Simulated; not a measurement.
# Surface energy of the (0001) face of hcp Zn at several levels of theory

No measured value is used here.

Q: Put these levels in order of the surface energy of the (0001) face that they give for hcp Zn, smallest first: HSE06, PBE, r²SCAN.

A: HSE06 (0.28 J/m²), PBE (0.33 J/m²), r²SCAN (0.40 J/m²)

Computed faces are unreconstructed. HSE06: exact exchange on metals is sensitive to the k mesh and can open a false gap. Values are at the level's own equilibrium cell; HSE06 at the r²SCAN cell. The program's density-functional and Hartree–Fock values are scalar-relativistic unless marked +SOC, with PAW data made under PBE.
